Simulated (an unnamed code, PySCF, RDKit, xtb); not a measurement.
# C3H6N2O: ranking a sample of isomers

A sample of isomers of C3H6N2O is drawn. Aim: find which of them has the lowest free energy at 298.15 K, then its properties. The sample is small against all isomers, and the most stable one of this formula need not be in it.

Plan: many cheap relaxations first (GFN2-xTB), then density-functional screening, relaxation at B3LYP-D3(BJ)/def2-SVP, vibrations (at GFN2-xTB) and a final energy. The numbers are computed, not measured.

## (1) Candidates

Isomers were taken from a list of plausible structures; this is a sample, not all of them. That gives 4 candidates.

```tsv
label	SMILES	spin
c087	C/C=N\NC=O	singlet
c201	N=CCNC=O	singlet
c317	N=CCC(N)=O	singlet
c597	CNC(=O)C=N	singlet
```

Candidates are built by distance geometry, with a force field where one applies, in up to four conformers (letters a to d).

## (2) Search with GFN2-xTB

All 11 starts are relaxed the same way. One of them, c317a (taken from a list of plausible isomers, embedded by distance geometry and MMFF94), in full:

File start.xyz:

```xyz
12
c317a
C     -0.382048     0.803745     0.440016
C      0.385869     0.957299    -0.773818
C      1.132379    -0.309762    -1.161451
N     -1.682621     1.118797     0.470814
N      1.368501    -0.462142    -2.495364
O      1.614975    -1.062980    -0.325396
H     -2.027111     0.921060     1.382578
H      0.084064     0.420904     1.364898
H      1.166245     1.755973    -0.559868
H     -0.228175     1.264579    -1.630707
H      1.808681    -1.378837    -2.769717
H      0.812917     0.044442    -3.164612
```

Started as:

```console
$ xtb start.xyz --gfn 2 --opt
```

The log of the run (excerpt; [...] marks lines left out):

```text
* xtb version 6.7.1
[...]
          :  # basis functions                  30          :
[...]
          :  # electrons                        34          :
[...]
          :  Hamiltonian                  GFN2-xTB          :
[...]
          :  net charge                          0          :
          :  unpaired electrons                  0          :
[...]
   *** convergence criteria satisfied after 11 iterations ***
[...]
   *** GEOMETRY OPTIMIZATION CONVERGED AFTER 51 ITERATIONS ***
[...]
   *** convergence criteria satisfied after 3 iterations ***
[...]
         ::                     SUMMARY                     ::
         :::::::::::::::::::::::::::::::::::::::::::::::::::::
         :: total energy             -19.362154258234 Eh    ::
         :: gradient norm              0.000304872362 Eh/a0 ::
         :: HOMO-LUMO gap              3.715518124430 eV    ::
         ::.................................................::
         :: SCC energy               -19.604272843277 Eh    ::
         :: -> isotropic ES            0.049827162867 Eh    ::
         :: -> anisotropic ES         -0.001399887869 Eh    ::
         :: -> anisotropic XC          0.013133314421 Eh    ::
         :: -> dispersion             -0.006722072450 Eh    ::
         :: repulsion energy           0.242118585043 Eh    ::
         :: add. restraining           0.000000000000 Eh    ::
         :: total charge               0.000000000000 e     ::
         :::::::::::::::::::::::::::::::::::::::::::::::::::::
[...]
        17        2.0000           -0.3952704             -10.7559 (HOMO)
        18                         -0.2587276              -7.0403 (LUMO)
[...]
     #   Z          covCN         q      C6AA      α(0)
     1   6 C        2.815     0.104    25.695     8.305
     2   6 C        3.814    -0.104    22.474     6.748
     3   6 C        2.742     0.292    22.042     7.687
     4   7 N        1.777    -0.320    29.108     7.990
     5   7 N        2.638    -0.275    27.120     7.734
     6   8 O        0.858    -0.422    22.124     6.306
     7   1 H        0.860     0.146     1.426     1.871
     8   1 H        0.924     0.013     2.843     2.637
     9   1 H        0.925     0.070     2.085     2.258
    10   1 H        0.924     0.087     1.908     2.160
    11   1 H        0.860     0.190     1.160     1.687
    12   1 H        0.860     0.219     1.014     1.577
[...]
     #   Z sym  total        # sym  WBO       # sym  WBO       # sym  WBO
 ---------------------------------------------------------------------------
     1   6 C    3.964 --     4 N    1.930     2 C    1.034     8 H    0.948
     2   6 C    3.994 --     1 C    1.034     9 H    0.977    10 H    0.932
                             3 C    0.920
     3   6 C    3.954 --     6 O    1.707     5 N    1.281     2 C    0.920
     4   7 N    3.055 --     1 C    1.930     7 H    0.950
     5   7 N    3.377 --     3 C    1.281    11 H    0.942    12 H    0.903
                             6 O    0.200
     6   8 O    2.033 --     3 C    1.707     5 N    0.200
     7   1 H    0.979 --     4 N    0.950
     8   1 H    1.000 --     1 C    0.948
     9   1 H    0.995 --     2 C    0.977
    10   1 H    0.992 --     2 C    0.932
    11   1 H    0.964 --     5 N    0.942
[...]
molecular dipole:
                 x           y           z       tot (Debye)
 q only:       -1.152       0.227      -0.162
   full:       -1.412       0.279       0.266       3.719
molecular quadrupole (traceless):
[...]
          | TOTAL ENERGY              -19.362154258234 Eh   |
          | GRADIENT NORM               0.000304872362 Eh/α |
          | HOMO-LUMO GAP               3.715518124430 eV   |
           -------------------------------------------------
[...]
```

## (3) Distinct minima at GFN2-xTB

11 of the 11 relaxations converged; 2 ended on a minimum already found. 9 distinct structures remain:

```tsv
label	start	SMILES after	spin	energy (kcal/mol)
c317a	drawn	N=CCC(N)=O	singlet	0.0
c317c	drawn	N=CCC(N)=O	singlet	1.8
c597a	drawn	CNC(=O)C=N	singlet	2.4
c597b	drawn	CNC(=O)C=N	singlet	4.0
c201c	drawn	N=CCNC=O	singlet	6.2
c201d	drawn	N=CCNC=O	singlet	6.4
c201a	drawn	N=CCNC=O	singlet	7.3
c087b	drawn	C/C=N\NC=O	singlet	9.6
c087a	drawn	C/C=N\NC=O	singlet	10.5
```

## (4) Screening with a density functional

A choice of the minima (the low ones first, few conformers of a pattern, up to a cap) and the lowest that fell apart get a single point at r2SCAN-D4/def2-SVP on the tight-binding geometry, and one at HF/STO-3G for comparison. The lowest singlets are also tried as triplets at the same geometry (label ending in t). The first, c317a:

File input.yaml:

```yaml
crystal:
  periodic: [false, false, false]
  atoms:
    - {symbol: C, position_ang: [-0.373641, 0.822618, 0.225794]}
    - {symbol: C, position_ang: [0.888043, 1.165410, -0.489643]}
    - {symbol: C, position_ang: [1.469932, -0.041919, -1.247389]}
    - {symbol: "N", position_ang: [-1.358181, 0.350710, -0.401645]}
    - {symbol: "N", position_ang: [0.584426, -0.600978, -2.090008]}
    - {symbol: O, position_ang: [2.618626, -0.391548, -1.114896]}
    - {symbol: H, position_ang: [-2.179287, 0.132631, 0.156029]}
    - {symbol: H, position_ang: [-0.364157, 0.999857, 1.308164]}
    - {symbol: H, position_ang: [1.644170, 1.540863, 0.197538]}
    - {symbol: H, position_ang: [0.679458, 1.924012, -1.246945]}
    - {symbol: H, position_ang: [0.839945, -1.454724, -2.559037]}
    - {symbol: H, position_ang: [-0.395658, -0.373853, -1.960589]}
basis:
  gaussian:
    orbitals: def2-SVP
scf:
  lower_state_search: "off"
hamiltonian:
  xc: {name: r2SCAN}
  dispersion: d4
```

Started as:

```console
$ dft run input.yaml --threads 2 --pin off --max-ram 4350MiB --events-out events.jsonl --progress --plain --runs-dir runs
```

The log of the run (excerpt; [...] marks lines left out):

```text
Warning: RAYON_NUM_THREADS=2 ignored (pool sized by the plan → 2); use --threads N
Functional definition: r2SCAN
  name "r2SCAN"
[...]
1309 factors; their error is unknown
[...]
mean field -8225.00468730 eV, -302.2633471497 hartree, gradient 8.9e-6 eV, S^2 0.000000; 0 other end points of the search recorded, 0 dependent functions left out
reference -8225.00469616 eV, -302.2633474756 hartree; 23, 23 occupied and 91, 91 virtual orbitals, 1309 factors
Total energy: -8225.06695228 eV, -302.2656353457 hartree
Checks for a lower state left out: stability, starts, cluster_reference, orbital_swaps, neighbouring_geometries, increment
```

Wall time 2.1 s (2 threads of AMD EPYC 7R43 (Zen 3), shared host); peak memory 0.15 GiB.

Relative energies in kcal/mol, each column from its lowest structure that stays in one piece:

```tsv
label	SMILES	spin	GFN2-xTB	HF/STO-3G	r2SCAN-D4/def2-SVP
c317a	N=CCC(N)=O	singlet	0.0	1.4	0.0
c597a	CNC(=O)C=N	singlet	2.4	0.6	4.1
c317c	N=CCC(N)=O	singlet	1.8	2.7	4.4
c597b	CNC(=O)C=N	singlet	4.0	0.0	5.8
c201c	N=CCNC=O	singlet	6.2	6.6	11.4
c201d	N=CCNC=O	singlet	6.4	7.9	13.0
c087b	C/C=N\NC=O	singlet	9.6	14.2	25.5
c087a	C/C=N\NC=O	singlet	10.5	10.8	25.7
c597at	CNC(=O)C=N	triplet	–	–	80.1
c317at	N=CCC(N)=O	triplet	–	–	98.1
```

Measured from c317a, GFN2-xTB misplaces c087b by 16 kcal/mol against r2SCAN-D4/def2-SVP, so minima dropped on its energies alone could hide the lowest isomer.

## (5) Refinement at B3LYP-D3(BJ)/def2-SVP

3 candidates are relaxed at B3LYP-D3(BJ)/def2-SVP (chosen among the lowest in one piece, one conformer a pattern). The first, c317a:

Changes to input.yaml since step 4:

```diff
@@ -6,4 +6,4 @@
     - {symbol: C, position_ang: [1.469932, -0.041919, -1.247389]}
-    - {symbol: "N", position_ang: [-1.358181, 0.350710, -0.401645]}
-    - {symbol: "N", position_ang: [0.584426, -0.600978, -2.090008]}
+    - {symbol: N, position_ang: [-1.358181, 0.350710, -0.401645]}
+    - {symbol: N, position_ang: [0.584426, -0.600978, -2.090008]}
     - {symbol: O, position_ang: [2.618626, -0.391548, -1.114896]}
@@ -18,6 +18,8 @@
     orbitals: def2-SVP
+hamiltonian:
+  xc: {name: B3LYP}
+  dispersion: d3bj
 scf:
-  lower_state_search: "off"
-hamiltonian:
-  xc: {name: r2SCAN}
-  dispersion: d4
+  lower_state_search: off
+relax:
+  f_tol: 0.006
```

Started as:

```console
$ dft run input.yaml --threads 2 --pin off --max-ram 4350MiB --events-out events.jsonl --progress --plain --runs-dir runs
```

The log of the run (excerpt; [...] marks lines left out):

```text
Warning: RAYON_NUM_THREADS=2 ignored (pool sized by the plan → 2); use --threads N
[...]
Functional definition: B3LYP
  name "B3LYP"
[...]
1291 factors; integrals over basis functions are off by at most 4.1e-4 eV
[...]
mean field -8229.61087557 eV, -302.4326214465 hartree, gradient 5.3e-6 eV, S^2 0.000000; 0 other end points of the search recorded, 0 dependent functions left out
[...]
reference -8229.61110535 eV, -302.4326298907 hartree; 23, 23 occupied and 91, 91 virtual orbitals, 1291 factors
relax step   1: F+E_penalty+E_count = -8230.04711723 eV  Δ(F+E_penalty+E_count) = +0.000e0 eV  max|allowed force component| = 7.382e-1 eV/Å  Δτ_max = 0.0000 Å  (16 SCF iters, accepted)
[...]
relax step   9: F+E_penalty+E_count = -8230.15247277 eV  Δ(F+E_penalty+E_count) = -2.719e-3 eV  max|allowed force component| = 4.006e-1 eV/Å  Δτ_max = 0.0971 Å  (20 SCF iters, accepted)
[...]
Atom 3 at    -1.373506     0.134884    -0.300856 Å, force     0.003455    -0.000601    -0.000502 eV/Å
Atom 4 at     0.588978    -0.821120    -1.977630 Å, force     0.005527    -0.000178    -0.001938 eV/Å
Atom 5 at     2.629997     0.169968    -1.807207 Å, force    -0.000097     0.000734     0.000341 eV/Å
Atom 6 at    -2.270076     0.266443     0.175262 Å, force    -0.002936     0.000889     0.000749 eV/Å
Atom 7 at    -0.710912     1.681249     0.923797 Å, force     0.000437     0.001893     0.001799 eV/Å
Atom 8 at     1.602694     0.885561     0.502125 Å, force     0.000446    -0.000637    -0.000865 eV/Å
Atom 9 at     1.129841     2.034099    -0.710372 Å, force    -0.000532     0.002077    -0.000203 eV/Å
Atom 10 at     0.923499    -1.447204    -2.700395 Å, force    -0.001271     0.000541     0.001173 eV/Å
Atom 11 at    -0.371803    -0.845384    -1.629751 Å, force    -0.001749     0.001119     0.001184 eV/Å
Dipole moment:    -0.773517     0.132826     0.423535 e Å
Checks for a lower state left out: stability, starts, cluster_reference, orbital_swaps, neighbouring_geometries, increment
```

It took 91 s on 2 threads of AMD EPYC 7R43 (Zen 3), shared host; peak memory 0.24 GiB.

Energy change by step (eV): 0.0000, -0.0588, -0.0683, -0.0742, -0.0782, -0.0836, -0.0945, -0.1026, -0.1054, -0.1042, -0.1096, -0.0976, -0.1112, -0.1121, -0.1127, -0.1129, -0.1131, -0.1132, -0.1133, -0.1135, -0.1135, -0.1136, -0.1136, -0.1136, -0.1136, -0.1137, -0.1137, -0.1137, -0.1137, -0.1137.

After the run. Bond lengths: C1–C2 1.503 Å, C2–C3 1.538 Å, C1–N4 1.272 Å, C3–N5 1.352 Å, C3–O6 1.219 Å, N4–H7 1.024 Å, C1–H8 1.108 Å, C2–H9 1.105 Å, C2–H10 1.105 Å, N5–H11 1.013 Å, N5–H12 1.022 Å. Some angles: C1–C2–C3 122.6°, C2–C1–N4 124.8°, C2–C3–N5 116.5°, C2–C3–O6 119.0°, N5–C3–O6 124.5°, C1–C2–H9 108.3°, C1–C2–H10 108.2°, C3–C2–H9 106.3°, C3–C2–H10 106.3°, C2–C1–H8 113.4°.

## (6) After refinement

```tsv
label	spin	r2SCAN-D4/def2-SVP (kcal/mol)	B3LYP-D3(BJ)/def2-SVP, relaxed (kcal/mol)	time
c317a	singlet	0.0	0.0	91 s
c597a	singlet	4.1	5.1	19 s
c201c	singlet	11.4	11.4	35 s
```

c317a: Bond lengths: C1–C2 1.503 Å, C2–C3 1.538 Å, C1–N4 1.272 Å, C3–N5 1.352 Å, C3–O6 1.219 Å, N4–H7 1.024 Å, C1–H8 1.108 Å, C2–H9 1.105 Å, C2–H10 1.105 Å, N5–H11 1.013 Å, N5–H12 1.022 Å. Some angles: C1–C2–C3 122.6°, C2–C1–N4 124.8°, C2–C3–N5 116.5°, C2–C3–O6 119.0°, N5–C3–O6 124.5°, C1–C2–H9 108.3°, C1–C2–H10 108.2°, C3–C2–H9 106.3°, C3–C2–H10 106.3°, C2–C1–H8 113.4°.

c597a: Bond lengths: C2–C3 1.515 Å, C1–N4 1.443 Å, C2–N4 1.354 Å, C3–N5 1.269 Å, C2–O6 1.222 Å, C1–H7 1.103 Å, C1–H8 1.103 Å, C1–H9 1.098 Å, N4–H10 1.017 Å, C3–H11 1.104 Å, N5–H12 1.026 Å. Some angles: C2–C3–N5 121.1°, C3–C2–N4 113.6°, C3–C2–O6 120.4°, N4–C2–O6 126.0°, C1–N4–C2 123.3°, C2–C3–H11 112.9°, N5–C3–H11 126.0°, C1–N4–H10 121.2°, C2–N4–H10 115.6°, N4–C1–H7 111.6°.

c201c: Bond lengths: C1–C2 1.518 Å, C1–N4 1.266 Å, C2–N5 1.445 Å, C3–N5 1.368 Å, C3–O6 1.210 Å, N4–H7 1.031 Å, C1–H8 1.105 Å, C2–H9 1.103 Å, C2–H10 1.105 Å, N5–H11 1.014 Å, C3–H12 1.117 Å. Some angles: C1–C2–N5 113.9°, C2–C1–N4 127.5°, C2–N5–C3 122.6°, N5–C3–O6 125.0°, C1–C2–H9 108.8°, C1–C2–H10 109.1°, N5–C2–H9 107.1°, N5–C2–H10 110.9°, C2–C1–H8 114.2°, N4–C1–H8 118.3°.

## (7) Harmonic analysis of the finalists

The lowest few in one piece go on as finalists. In this search the thermal terms come from GFN2-xTB at its own nearest minimum. The first, c317a:

File start.xyz:

```xyz
12
c317a
C     -0.489429     0.942139     0.128744
C      0.928615     1.004068    -0.365109
C      1.465778     0.068376    -1.461235
N     -1.373506     0.134884    -0.300856
N      0.588978    -0.821120    -1.977630
O      2.629997     0.169968    -1.807207
H     -2.270076     0.266443     0.175262
H     -0.710912     1.681249     0.923797
H      1.602694     0.885561     0.502125
H      1.129841     2.034099    -0.710372
H      0.923499    -1.447204    -2.700395
H     -0.371803    -0.845384    -1.629751
```

Started as:

```console
$ xtb start.xyz --gfn 2 --ohess tight
```

The log of the run (excerpt; [...] marks lines left out):

```text
* xtb version 6.7.1
[...]
          :  # basis functions                  30          :
[...]
          :  # electrons                        34          :
[...]
          :  Hamiltonian                  GFN2-xTB          :
[...]
          :  net charge                          0          :
          :  unpaired electrons                  0          :
[...]
   *** convergence criteria satisfied after 11 iterations ***
[...]
   *** GEOMETRY OPTIMIZATION CONVERGED AFTER 6 ITERATIONS ***
[...]
   *** convergence criteria satisfied after 3 iterations ***
[...]
         ::                     SUMMARY                     ::
         :::::::::::::::::::::::::::::::::::::::::::::::::::::
         :: total energy             -19.360519552551 Eh    ::
         :: gradient norm              0.000365820483 Eh/a0 ::
         :: HOMO-LUMO gap              3.498225786081 eV    ::
         ::.................................................::
         :: SCC energy               -19.601999712085 Eh    ::
         :: -> isotropic ES            0.052137387544 Eh    ::
         :: -> anisotropic ES         -0.001348466088 Eh    ::
         :: -> anisotropic XC          0.012567204296 Eh    ::
         :: -> dispersion             -0.006612201723 Eh    ::
         :: repulsion energy           0.241480159534 Eh    ::
         :: add. restraining           0.000000000000 Eh    ::
         :: total charge               0.000000000000 e     ::
         :::::::::::::::::::::::::::::::::::::::::::::::::::::
[...]
        17        2.0000           -0.3880752             -10.5601 (HOMO)
        18                         -0.2595177              -7.0618 (LUMO)
[...]
molecular dipole:
                 x           y           z       tot (Debye)
 q only:       -1.266      -0.047       0.434
   full:       -1.561       0.221       0.805       4.499
molecular quadrupole (traceless):
[...]
          | TOTAL ENERGY              -19.360519552551 Eh   |
          | TOTAL ENTHALPY            -19.261330854717 Eh   |
          | TOTAL FREE ENERGY         -19.297272210297 Eh   |
          | GRADIENT NORM               0.000365858025 Eh/α |
[...]
```

## (8) Zero-point energy and free-energy terms

As xtb prints them, at 298.15 K, with its own treatment of low modes:

```tsv
label	SMILES	spin	lowest mode (cm⁻¹)	zero-point (kcal/mol)	G − E (kcal/mol)
c317a	N=CCC(N)=O	singlet	69i	58.0	39.7
c597a	CNC(=O)C=N	singlet	99	58.2	38.9
c201c	N=CCNC=O	singlet	44	58.1	38.9
```

c317a keeps an imaginary mode, so the thermal terms were not taken at a true minimum.

## (9) The final energy

Single points at CCSD(T)/def2-SVP + MP2/def2-TZVPP - MP2/def2-SVP on the refined geometries decide the order.

c317a, CCSD(T)/def2-SVP:

File input.yaml:

```yaml
crystal:
  periodic: [false, false, false]
  atoms:
    - symbol: C
      position_ang: [-0.489429, 0.942139, 0.128744]
    - symbol: C
      position_ang: [0.928615, 1.004068, -0.365109]
    - symbol: C
      position_ang: [1.465778, 0.068376, -1.461235]
    - symbol: N
      position_ang: [-1.373506, 0.134884, -0.300856]
    - symbol: "N"
      position_ang: [0.588978, -0.821120, -1.977630]
    - symbol: O
      position_ang: [2.629997, 0.169968, -1.807207]
    - symbol: H
      position_ang: [-2.270076, 0.266443, 0.175262]
    - symbol: H
      position_ang: [-0.710912, 1.681249, 0.923797]
    - symbol: H
      position_ang: [1.602694, 0.885561, 0.502125]
    - symbol: H
      position_ang: [1.129841, 2.034099, -0.710372]
    - symbol: H
      position_ang: [0.923499, -1.447204, -2.700395]
    - symbol: H
      position_ang: [-0.371803, -0.845384, -1.629751]
basis:
  gaussian:
    orbitals: def2-SVP
total_charge: 0
correlation:
  method: ccsd_t
  frozen_orbitals: {H: 0, "N": 1, O: 1, C: 1}
```

Started as:

```console
$ dft run input.yaml --threads 2 --pin off --max-ram 4350MiB --events-out events.jsonl --progress --plain --runs-dir runs
```

The log of the run (excerpt; [...] marks lines left out):

```text
Warning: RAYON_NUM_THREADS=2 ignored (pool sized by the plan → 2); use --threads N
Functional definition: HF
  name "HF"
[...]
1164 factors; integrals over basis functions are off by at most 1.2e-3 eV
[...]
mean field -8180.63061429 eV, -300.6326300445 hartree, gradient 1.1e-6 eV, S^2 0.000000; 0 other end points of the search recorded, 0 dependent functions left out
6 core orbitals not correlated: weight in the atoms' cores, before any rotation towards them, 1.000 or more for the frozen orbitals, at most 0.000 for the correlated occupied ones
reference -8180.63061429 eV, -300.6326300445 hartree; 17, 17 occupied and 91, 91 virtual orbitals, 1164 factors
second order -24.78129323 eV of doubles, -0.00000000 eV of singles
cycle   1  -25.04698841 eV  change   -2.7e-1 eV  update   1.3e-1
[...]
cycle   9  -25.90213034 eV  change   -1.9e-6 eV  update   3.4e-5
perturbative correction -0.89363737 eV, -0.0328405677 hartree
Total energy: -8207.42638200 eV, -301.6173563450 hartree
```

Run time: 17 s. Hardware: 2 threads of AMD EPYC 7R43 (Zen 3), shared host; peak memory 0.66 GiB.

## (10) c317a at MP2/def2-TZVPP

File input.yaml:

```yaml
crystal:
  periodic: [false, false, false]
  atoms:
    - {symbol: C, position_ang: [-0.489429, 0.942139, 0.128744]}
    - {symbol: C, position_ang: [0.928615, 1.004068, -0.365109]}
    - {symbol: C, position_ang: [1.465778, 0.068376, -1.461235]}
    - {symbol: "N", position_ang: [-1.373506, 0.134884, -0.300856]}
    - {symbol: N, position_ang: [0.588978, -0.821120, -1.977630]}
    - {symbol: O, position_ang: [2.629997, 0.169968, -1.807207]}
    - {symbol: H, position_ang: [-2.270076, 0.266443, 0.175262]}
    - {symbol: H, position_ang: [-0.710912, 1.681249, 0.923797]}
    - {symbol: H, position_ang: [1.602694, 0.885561, 0.502125]}
    - {symbol: H, position_ang: [1.129841, 2.034099, -0.710372]}
    - {symbol: H, position_ang: [0.923499, -1.447204, -2.700395]}
    - {symbol: H, position_ang: [-0.371803, -0.845384, -1.629751]}
basis:
  gaussian:
    orbitals: def2-TZVPP
correlation:
  method: mp2
  frozen_orbitals: {H: 0, "N": 1, O: 1, C: 1}
magnetization:
  spin_polarized: false
```

Started as:

```console
$ dft run input.yaml --threads 2 --pin off --max-ram 4350MiB --events-out events.jsonl --progress --plain --runs-dir runs
```

The log of the run:

```text
Warning: RAYON_NUM_THREADS=2 ignored (pool sized by the plan → 2); use --threads N
Functional definition: HF
  name "HF"
  exchange = exact_x
  correlation = 0
1641 factors; integrals over basis functions are off by at most 8.9e-4 eV
mean field evaluation 1: about -8184.4094 eV, gradient 5.0e1 eV
mean field evaluation 2: about -8184.7149 eV, gradient 5.0e1 eV
mean field evaluation 4: about -8190.0475 eV, gradient 5.8e0 eV
mean field evaluation 8: about -8190.1645 eV, gradient 5.8e-1 eV
mean field evaluation 16: about -8190.1668 eV, gradient 4.9e-6 eV
mean field -8190.16681910 eV, -300.9830791073 hartree, gradient 4.9e-6 eV, S^2 0.000000; 0 other end points of the search recorded, 0 dependent functions left out
6 core orbitals not correlated: weight in the atoms' cores, before any rotation towards them, 1.000 or more for the frozen orbitals, at most 0.000 for the correlated occupied ones
reference -8190.16681910 eV, -300.9830791073 hartree; 17, 17 occupied and 247, 247 virtual orbitals, 1641 factors
second order -30.65710263 eV of doubles, -0.00000000 eV of singles
Total energy: -8220.82392172 eV, -302.1097068487 hartree
```

Wall time 8.4 s (2 threads of AMD EPYC 7R43 (Zen 3), shared host); peak memory 0.72 GiB.

[end of part 1 of 2]
